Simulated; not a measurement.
Start from `NC1(F)CO1` and change one atom or group to get `FC1(Cl)CO1`.

PBE0-D4/def2-TZVP geometries, multiplicity 1. Each molecule was computed in one conformer, which needn't be the lowest.

```csv
property,`NC1(F)CO1`
HOMO energy (ωB97M-V/def2-TZVPP) / eV,-10.60
LUMO energy (PBE0/def2-TZVPP) / eV,1.13
size of the dipole moment (B3LYP/def2-TZVPP) / D,1.98
HOMO energy (B3LYP/def2-TZVPP) / eV,-7.90
HOMO–LUMO gap (ωB97M-V/def2-TZVPP) / eV,13.08
size of the dipole moment (PBE/def2-TZVPP) / D,1.85
```

(1) What does the change do to each property? (Best estimate.)

Answers

(1) The program gave:
```csv
property,`FC1(Cl)CO1`,shift
HOMO energy (ωB97M-V/def2-TZVPP) / eV,-11.23,-0.63
LUMO energy (PBE0/def2-TZVPP) / eV,0.53,-0.60
size of the dipole moment (B3LYP/def2-TZVPP) / D,2.25,0.27
HOMO energy (B3LYP/def2-TZVPP) / eV,-8.68,-0.78
HOMO–LUMO gap (ωB97M-V/def2-TZVPP) / eV,13.93,0.85
size of the dipole moment (PBE/def2-TZVPP) / D,2.09,0.24
```

With PBE0 the HOMO falls by 0.78 eV and the LUMO falls by 0.60 eV, so the gap widens by about 0.18 eV. PBE moves the HOMO by -0.90 eV and ωB97M-V by -0.63 eV. Dipoles are sizes alone; their direction can turn.

B3LYP here is the variant with VWN-RPA as its local correlation; programs differ in this.

Positive LUMOs are unbound, so they and the gaps depend on the basis.

Wall-clock times of runs on species here (7 to 9 atoms): PBE0-D4/def2-TZVPP single point (2 runs), 2.7 to 3.1 s each; PBE0-D4/def2-TZVP vibrational analysis, 2 min. They ran on 2 threads of AMD EPYC 7R13 or Arm Neoverse V1. The hosts were shared with other jobs. The program was a development build.
